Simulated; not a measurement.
**Rock-salt NaF: TA phonon frequency at L by level of theory**

No measured value is used here.

```json
[
 {"level (code)": "LDA", "value (cm⁻¹)": "197", "cell (Å³/atom)": "11.41"},
 {"level (code)": "PBE", "value (cm⁻¹)": "163", "cell (Å³/atom)": "12.99"},
 {"level (code)": "PBEsol", "value (cm⁻¹)": "173", "cell (Å³/atom)": "12.40"},
 {"level (code)": "r²SCAN", "value (cm⁻¹)": "188", "cell (Å³/atom)": "12.12"}
]
```

Each level is taken at its own relaxed cell. Cutoffs differ between the levels. The program's density-functional and Hartree–Fock values are scalar-relativistic unless marked +SOC, with PAW data made under PBE.

The program is a quantum-chemistry and plane-wave code.
